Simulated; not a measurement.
hcp Hf was calculated with PBE (PAW).

Settings: plane-wave cutoff 520 eV, 24×24×14 k mesh (along the axes of the cell as run), Fermi–Dirac smearing of 0.0375 eV width, scalar-relativistic PAW data made under PBE.

Computed at the level's own relaxed cell.

Hill averages of the elastic tensor: K = 107.0 GPa, G = 56.2 GPa. Volume 22.535 Å³/atom, mean atomic mass 178.490 u.

Work out the density, the sound velocities of a polycrystal and the elastic Debye temperature at this level.

ρ = 1.66054 × 178.490/22.535 = 13.152 g/cm³. v_l = √[(K + 4G/3)/ρ] = 3.719 km/s and v_t = √(G/ρ) = 2.067 km/s. The mean follows from 3/v_m³ = 1/v_l³ + 2/v_t³: v_m = 2.302 km/s. Θ_D = (ħ/k_B) v_m (6π²/V)^(1/3) = 76.38 K Å s/km × 2.302 × 1.3800 Å⁻¹ = 243 K, counting all atoms of the cell.
